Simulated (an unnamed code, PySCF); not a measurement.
Process, species as SMILES: [SiH3][SiH3] -> 2 [SiH3] (SiH3) (the Si-Si bond at the site shown breaks; other sites are not compared here)
Geometries: B3LYP-D3(BJ)/def2-TZVP minima from the unnamed code.
Geometry of the first species:
SMILES: [SiH3][SiH3]
```xyz
8

Si     0.0002    -0.0110     1.1721
Si    -0.0002     0.0110    -1.1721
H     -0.0004     1.3752     1.6997
H     -1.2040    -0.7120     1.6803
H      1.2055    -0.7108     1.6798
H      0.0004    -1.3752    -1.6997
H     -1.2055     0.7108    -1.6798
H      1.2040     0.7120    -1.6803
```

Wanted: bond dissociation energy (enthalpy at 298 K, with B3LYP-D3(BJ) rigid-rotor harmonic-oscillator terms from PySCF), in kcal/mol. Valence correlation only, unless marked. Open shells are spin-unrestricted. Spin-orbit coupling is left out. No relativistic terms. CBS marks a two-point X^-3 extrapolation of the correlation energy; Hartree-Fock from the larger set. The bracket is a focal-point correction in the basis named.

From measured enthalpies of formation at 298 K: 76.7 kcal/mol ([SiH3][SiH3] 19.1, G2/97 table; [SiH3] (SiH3) 47.9, G2/97 table). It holds spin-orbit effects, which the calculations lack, and core correlation, which the frozen-core levels lack. This is an older compilation, not checked against later work.

| level | program | bond dissociation energy (kcal/mol) | error against measurement |
|---|---|---|---|
| HF/aug-cc-pV(D+d)Z | unnamed code | 53.9 | -22.8 |
| HF-D4/def2-TZVPD | PySCF + dftd4 | 57.7 | -19.0 |
| RI-HF/def2-QZVPP | unnamed code | 54.1 | -22.6 |
| BLYP/def2-TZVPD | unnamed code | 68.7 | -8.0 |
| revPBE-D3(BJ)/def2-TZVPD | unnamed code + dftd3 | 71.4 | -5.3 |
| M06-L-D4/def2-TZVPD | PySCF + dftd4 | 76.8 | 0.1 |
| r2SCAN-D3(BJ)/def2-TZVPD | unnamed code + dftd3 | 70.9 | -5.8 |
| r2SCAN-D4/def2-TZVPD | unnamed code + dftd4 | 70.8 | -5.9 |
| B3LYP/def2-TZVPD | PySCF | 70.8 | -5.9 |
| BHLYP-D3(BJ)/def2-TZVPD | unnamed code + dftd3 | 73.9 | -2.8 |
| TPSSh-D4/def2-TZVPD | PySCF + dftd4 | 73.3 | -3.4 |
| r2SCAN0-D4/def2-TZVPD | unnamed code + dftd4 | 70.9 | -5.8 |
| HSE06/def2-TZVPD | unnamed code | 73.0 | -3.7 |
| RI-MP2/def2-TZVPP | unnamed code | 73.9 | -2.8 |
| SCS-MP2/STO-3G | unnamed code | 101.0 | 24.3 |
| CCSD/6-31G | unnamed code | 58.2 | -18.5 |
| CCSD/def2-SVP | unnamed code | 69.0 | -7.7 |
| CCSD(T)/cc-pV(D+d)Z | unnamed code | 70.0 | -6.7 |
| CCSD(T)/cc-pVTZ | unnamed code | 73.5 | -3.2 |
| CCSD(T)/cc-pwCVTZ | unnamed code | 74.2 | -2.5 |
| RI-MP2/CBS(def2-TZVPPD,def2-QZVPPD)+[CCSD(T)-MP2]/def2-TZVPPD | unnamed code | 76.9 | 0.2 |
